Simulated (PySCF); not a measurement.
PySCF input (CCSD(T)/cc-pVDZ):

```python
from pyscf import gto, scf, mp, cc as ccmod

mol = gto.M(
    atom='''
    S    -0.00044994   -0.00182759    0.34310573
    O     0.01517627    1.33594181   -0.33598011
    O    -0.01427640   -1.33228663   -0.35023134
    ''',
    basis='cc-pvdz',
    charge=0,
    spin=2,
    verbose=4,
)

mf = scf.UHF(mol)
mf.conv_tol = 1e-10
mf.max_cycle = 100
mf.kernel()
mo, _, stable, _ = mf.stability(return_status=True)
if not stable:
    mf.kernel(mf.make_rdm1(mo, mf.mo_occ))
mp2 = mp.MP2(mf, frozen=7).run()
cc = ccmod.CCSD(mf, frozen=7)
cc.max_cycle = 100
cc.kernel()
et = cc.ccsd_t()
print(f'E(CCSD(T)) = {cc.e_tot + et:.9f}')
```

Output:

```
PySCF version 2.14.0

[INPUT] verbose = 4
[INPUT] num. atoms = 3
[INPUT] num. electrons = 32
[INPUT] charge = 0
[INPUT] spin (= nelec alpha-beta = 2S) = 2
[INPUT] symmetry False subgroup None
[INPUT] Mole.unit = angstrom
[INPUT] Symbol           X                Y                Z      unit          X                Y                Z       unit  Magmom
[INPUT]  1 S     -0.000449940000  -0.001827590000   0.343105730000 AA   -0.000850263372  -0.003453644568   0.648375861469 Bohr   0.0
[INPUT]  2 O      0.015176270000   1.335941810000  -0.335980110000 AA    0.028678993892   2.524564139256  -0.634910391201 Bohr   0.0
[INPUT]  3 O     -0.014276400000  -1.332286630000  -0.350231340000 AA   -0.026978486045  -2.517656850120  -0.661841312839 Bohr   0.0

nuclear repulsion = 102.984136873257
number of shells = 15
number of NR pGTOs = 93
number of NR cGTOs = 46
basis = cc-pvdz
ecp = {}

******** <class 'pyscf.scf.uhf.UHF'> ********
method = UHF
initial guess = minao
damping factor = 0
level_shift factor = 0
DIIS = <class 'pyscf.scf.diis.CDIIS'>
diis_start_cycle = 1
diis_space = 8
diis_damp = 0
SCF conv_tol = 1e-10
SCF conv_tol_grad = None
SCF max_cycles = 100
direct_scf = True
direct_scf_tol = 1e-13
number electrons alpha = 17  beta = 15
Set gradient conv threshold to 1e-05
init E= -547.575671080744
  alpha nocc = 17  HOMO = -0.133168106964802  LUMO = 0.0867588163258954
  beta  nocc = 15  HOMO = -0.464854969009223  LUMO = -0.32920511613717

WARN: HOMO -0.133168106964802 >= LUMO -0.32920511613717

cycle= 1 E= -546.970569218234  delta_E= 0.605  |g|= 0.501  |ddm|= 1.58
  alpha nocc = 17  HOMO = -0.400550730170923  LUMO = 0.186587631524103
  beta  nocc = 15  HOMO = -0.453598627238123  LUMO = -0.114044899215091
  HOMO = -0.400550730171  LUMO = -0.114044899215  gap/eV = 7.79622
cycle= 2 E= -547.039574313256  delta_E= -0.069  |g|= 0.363  |ddm|= 0.609
  alpha nocc = 17  HOMO = -0.397446194028846  LUMO = 0.20467655047908
  beta  nocc = 15  HOMO = -0.488031575092469  LUMO = -0.0902600797928423
  HOMO = -0.397446194029  LUMO = -0.0902600797928  gap/eV = 8.35896
cycle= 3 E= -547.093353444819  delta_E= -0.0538  |g|= 0.0598  |ddm|= 0.238
  alpha nocc = 17  HOMO = -0.391139297618667  LUMO = 0.224272165134667
  beta  nocc = 15  HOMO = -0.465607321128999  LUMO = -0.0577162103431492
  HOMO = -0.391139297619  LUMO = -0.0577162103431  gap/eV = 9.07290
cycle= 4 E= -547.096691325478  delta_E= -0.00334  |g|= 0.0259  |ddm|= 0.0719
  alpha nocc = 17  HOMO = -0.398973007147266  LUMO = 0.219791969408329
  beta  nocc = 15  HOMO = -0.465223428169205  LUMO = -0.0522713121527243
  HOMO = -0.398973007147  LUMO = -0.0522713121527  gap/eV = 9.43423
cycle= 5 E= -547.097760939295  delta_E= -0.00107  |g|= 0.0115  |ddm|= 0.0498
[...]
  beta  nocc = 15  HOMO = -0.466807572188472  LUMO = -0.0156652311979513
  HOMO = -0.387081275254  LUMO = -0.015665231198  gap/eV = 10.10675
Extra cycle  E= -547.106106466542  delta_E= -1.02e-11  |g|= 1.85e-06  |ddm|= 3.34e-06
converged SCF energy = -547.106106466542  <S^2> = 2.0533811  2S+1 = 3.0353788

******** <class 'pyscf.mp.ump2.UMP2'> ********
nocc = (np.int64(10), np.int64(8)), nmo = (39, 39)
frozen orbitals 7
E(UMP2) = -547.564942033259  E_corr = -0.458835566717668
E(SCS-UMP2) = -547.544907125832  E_corr = -0.438800659290132
E_corr(same-spin) = -0.129002331658927
E_corr(oppo-spin) = -0.329833235058742

******** <class 'pyscf.cc.uccsd.UCCSD'> ********
CC2 = 0
CCSD nocc = (np.int64(10), np.int64(8)), nmo = (39, 39)
frozen orbitals 7
max_cycle = 100
direct = 0
conv_tol = 1e-07
conv_tol_normt = 1e-06
diis_space = 6
diis_start_cycle = 0
diis_start_energy_diff = 1e+09
Init t2, MP2 energy = -0.458835567873356
Init E_corr(UCCSD) = -0.458835567878164
cycle = 1  E_corr(UCCSD) = -0.45605543739695  dE = 0.00278013048  norm(t1,t2) = 0.131415
cycle = 2  E_corr(UCCSD) = -0.475958756425778  dE = -0.019903319  norm(t1,t2) = 0.0504734
cycle = 3  E_corr(UCCSD) = -0.475848723755974  dE = 0.00011003267  norm(t1,t2) = 0.0479537
cycle = 4  E_corr(UCCSD) = -0.482968599858565  dE = -0.0071198761  norm(t1,t2) = 0.0352887
cycle = 5  E_corr(UCCSD) = -0.484702274812372  dE = -0.00173367495  norm(t1,t2) = 0.0261278
cycle = 6  E_corr(UCCSD) = -0.48577617067588  dE = -0.00107389586  norm(t1,t2) = 0.0208593
cycle = 7  E_corr(UCCSD) = -0.486950792250141  dE = -0.00117462157  norm(t1,t2) = 0.0162716
cycle = 8  E_corr(UCCSD) = -0.488631268623594  dE = -0.00168047637  norm(t1,t2) = 0.0119088
cycle = 9  E_corr(UCCSD) = -0.489670597379546  dE = -0.00103932876  norm(t1,t2) = 0.00840017
cycle = 10  E_corr(UCCSD) = -0.489786607701692  dE = -0.000116010322  norm(t1,t2) = 0.00342343
cycle = 11  E_corr(UCCSD) = -0.489909640418477  dE = -0.000123032717  norm(t1,t2) = 0.00183216
cycle = 12  E_corr(UCCSD) = -0.489851895043475  dE = 5.7745375e-05  norm(t1,t2) = 0.000628272
cycle = 13  E_corr(UCCSD) = -0.489870319675382  dE = -1.84246319e-05  norm(t1,t2) = 0.000370521
cycle = 14  E_corr(UCCSD) = -0.489845322625446  dE = 2.49970499e-05  norm(t1,t2) = 0.000206752
cycle = 15  E_corr(UCCSD) = -0.489837070744934  dE = 8.25188051e-06  norm(t1,t2) = 0.000103125
cycle = 16  E_corr(UCCSD) = -0.489831513484204  dE = 5.55726073e-06  norm(t1,t2) = 4.85492e-05
cycle = 17  E_corr(UCCSD) = -0.489829778789765  dE = 1.73469444e-06  norm(t1,t2) = 2.41725e-05
cycle = 18  E_corr(UCCSD) = -0.489828890772235  dE = 8.8801753e-07  norm(t1,t2) = 1.20795e-05
cycle = 19  E_corr(UCCSD) = -0.48982785906858  dE = 1.03170366e-06  norm(t1,t2) = 5.97539e-06
cycle = 20  E_corr(UCCSD) = -0.489827730746508  dE = 1.28322072e-07  norm(t1,t2) = 3.23303e-06
cycle = 21  E_corr(UCCSD) = -0.489827648407689  dE = 8.23388182e-08  norm(t1,t2) = 2.25323e-06
cycle = 22  E_corr(UCCSD) = -0.489827631930526  dE = 1.6477163e-08  norm(t1,t2) = 1.87322e-06
cycle = 23  E_corr(UCCSD) = -0.489827682311215  dE = -5.03806891e-08  norm(t1,t2) = 1.5662e-06
cycle = 24  E_corr(UCCSD) = -0.489827656242375  dE = 2.60688408e-08  norm(t1,t2) = 1.31195e-06
cycle = 25  E_corr(UCCSD) = -0.48982764105949  dE = 1.51828844e-08  norm(t1,t2) = 1.01746e-06
cycle = 26  E_corr(UCCSD) = -0.489827634921377  dE = 6.13811374e-09  norm(t1,t2) = 8.10728e-07
UCCSD converged
E(UCCSD) = -547.5959341014632  E_corr = -0.4898276349213765
UCCSD(T) correction = -0.0194391689321975
E(CCSD(T)) = -547.615373270
```

This is an excited triplet: at this geometry the singlet lies 2.83 eV lower at wB97M-V/def2-TZVPD.
